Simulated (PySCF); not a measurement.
Start geometry of `Cc1cnn[nH]1` from GFN2-xTB (Å):
```
atom  x, y, z in Å
C1    -1.406    0.070   -0.423
C2    -0.013    0.043   -0.007
C3     0.902    1.020    0.277
N4     2.113    0.424    0.620
N5     1.932   -0.849    0.554
N6     0.680   -1.100    0.185
H7    -1.738    1.128   -0.510
H8    -1.541   -0.385   -1.399
H9    -2.063   -0.407    0.318
H10    0.821    2.085    0.280
H11    0.350   -2.056    0.089
```

Task: What comes out of this run: PBE0-D3(BJ)/def2-SVP geometry optimisation, gas phase in PySCF?

Result: 
```
atom  x, y, z in Å
C1    -1.3076    0.1308   -0.7089
C2    -0.0066    0.0404    0.0008
C3     0.7634    0.9590    0.6854
N4     1.8761    0.3397    1.1542
N5     1.8502   -0.9003    0.8076
N6     0.7270   -1.0935    0.1159
H7    -1.6300    1.1782   -0.7684
H8    -1.2391   -0.2589   -1.7366
H9    -2.0968   -0.4337   -0.1867
H10    0.5735    2.0160    0.8592
H11    0.5226   -2.0153   -0.2512
```

The energy falls by 8.7 kJ/mol over 10 energy and gradient evaluations, the largest force component goes from 0.0345 to 2.4e-04 Eh/bohr, and the atoms move by 0.067 Å rms after alignment. The bond that changes most is C3–N4 (aromatic CH next to a ring nitrogen to pyridine-type nitrogen), which shortens by 0.036 Å. Bonds longer at the end by more than 0.005 Å: 5 of 11; shorter: 2. Among the angles that change most is H8–C1–H9, from 110.5° to 107.8°. Rotational constants go from 9539, 3589, 2652 to 9539, 3535, 2622 MHz. The orientation of the end geometry is arbitrary; only internal coordinates are fixed.

The run used 109 basis functions and 74 SCF cycles in all.

No frequency check.

Run time: the PBE0-D3(BJ)/def2-SVP geometry optimisation behind this (11 atoms in its input) took 41 s (wall time) on one thread of Arm Neoverse V1, with a peak memory of 0.46 GiB. The host was shared with other jobs, which can slow a run.
